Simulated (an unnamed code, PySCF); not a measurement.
Species: CH₂N, charge 0, multiplicity 2. It need not be the lowest isomer of its formula. 
Geometry from a B3LYP-D3(BJ)/def2-TZVP (unnamed code) optimisation:
```
C
N 1 1.2376
H 1 1.0983 2 121.59
H 1 1.0983 3 116.83 2 -180.00
```
Charge 0, spin multiplicity 2.
Markedly spin-contaminated UHF reference, which strains HF, MP2 and, less, CCSD(T): C=[N].

Quantity: enthalpy of formation at 298 K (from the atomisation energy, B3LYP-D3(BJ)/def2-TZVP harmonic zero-point and thermal terms from PySCF, and the atoms' enthalpies of formation in the G2/97 table; no spin-orbit terms, and no core term in the frozen-core levels), in kcal/mol. Cores are frozen in the correlated levels unless marked. UHF or UKS for open shells. Spin-orbit coupling is left out. No relativistic terms. The coupled-cluster limit lacks core correlation, which all-electron functionals hold. Basis-set limits of correlation are two-point, X^-3; Hartree-Fock from the larger set. The bracket is a focal-point correction in the basis named.

```
level                                                           program  enthalpy of formation at 298 K (kcal/mol)
--------------------------------------------------------  -------------  -----------------------------------------
TPSS-D4/def2-TZVPD                                        PySCF + dftd4                                       48.9
PBE0/6-31G*                                                     unnamed                                       56.3
RI-MP2/aug-cc-pVTZ                                              unnamed                                       71.7
SCS-MP2/cc-pVTZ                                                 unnamed                                       72.4
CCSD(T)/def2-SVP                                                unnamed                                       77.7
RI-MP2/CBS(def2-TZVPP,def2-QZVPP)+[CCSD(T)-MP2]/def2-SVP        unnamed                                       57.3
CCSD(T)/CBS(def2-TZVPPD,def2-QZVPPD)                            unnamed                                       59.3
```
